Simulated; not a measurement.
The cluster C₅⁺. The state is a doublet with charge 1. Geometry PBE-D4/def2-SVP; atoms count from 1.

```xyz
5

C     0.3489    0.9987    0.3461
C     0.8184   -0.7005   -0.2794
C    -1.7798   -0.2217   -0.7352
C    -0.5158   -0.0610   -0.2210
C     1.1283   -0.0155    0.8895
```

The charge 1 doublet is spin-contaminated (final ⟨S²⟩ up to 1.35, 0.75 for a pure state). Another isomer (doublet) lies 2.71 eV lower at PBE0-D4/def2-TZVP; other spin states weren't run for this one.

Problem. Estimate the Mulliken populations from the PBE0/def2-TZVP orbitals of the program.

Solution. 
| atom | charge (e) | spin (α − β) |
| --- | --- | --- |
| C1 | 0.16 | 0.46 |
| C2 | 0.16 | 0.46 |
| C3 | 0.25 | -0.38 |
| C4 | 0.13 | -0.02 |
| C5 | 0.29 | 0.48 |
Mulliken values and Mayer orders depend strongly on the basis.

Problem. Where does the spin sit?

Solution. Summed by element: C 1.00, of 1 unpaired in all. Largest on single atoms: C5 0.48, C2 0.46, C1 0.46.

Problem. And the Mayer bond orders between bonded heavy atoms (over 0.3)?

Solution. C1–C4 0.98 (1.48 Å); C1–C5 1.29 (1.39 Å); C2–C4 0.98 (1.48 Å); C2–C5 1.29 (1.39 Å); C3–C4 1.24 (1.37 Å). Values over 0.3 also appear between atoms too far apart for a bond (C1–C2 0.66 at 1.87 Å; C4–C5 0.31 at 1.98 Å); they arise where an orbital or an unpaired electron spreads over both atoms.
